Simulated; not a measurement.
Rock-salt SrSe was calculated with RPBE (PAW).

Settings: plane-wave cutoff 520 eV, 10×10×10 k mesh, Fermi–Dirac smearing 0.01 eV, scalar-relativistic PAW data made under PBE.

Pressure at four volumes; x = ln(V/32.508 Å³). One pressure is withheld.

```json
[
 {"V (Å³/atom)": "30.557", "x": "-0.0619", "P (GPa)": "?"},
 {"V (Å³/atom)": "31.207", "x": "-0.0408", "P (GPa)": "1.622"},
 {"V (Å³/atom)": "32.508", "x": "0.0000", "P (GPa)": "-0.015"},
 {"V (Å³/atom)": "34.458", "x": "0.0583", "P (GPa)": "-1.911"}
]
```

### Question
Pass a parabola P(x) through the three rows shown, estimate the bulk modulus and its pressure derivative near zero pressure, and predict the withheld pressure.

### Answer
Slopes between the rows: (-0.015 − (1.622))/(0.0000 − (-0.0408)) = -40.12 and (-1.911 − (-0.015))/(0.0583 − (0.0000)) = -32.52 GPa. Their difference over the span 0.0991 is c = 7.60/0.0991 = 76.7 GPa, so P(x) = 1.622 + (-40.12)(x − (-0.0408)) + 76.7 (x − (-0.0408))(x − (0.0000)). At the middle row B = −dP/dx = −[-40.12 + 76.7 × 0.0408] = 37.0 GPa, and B′ = dB/dP = 2c/B = 4.1. At x = -0.0619 the parabola gives 2.569 GPa; the run gives 2.580 GPa. The Birch–Murnaghan fit to the energies at all volumes has B0 = 36.9 GPa and B′ = 4.2.
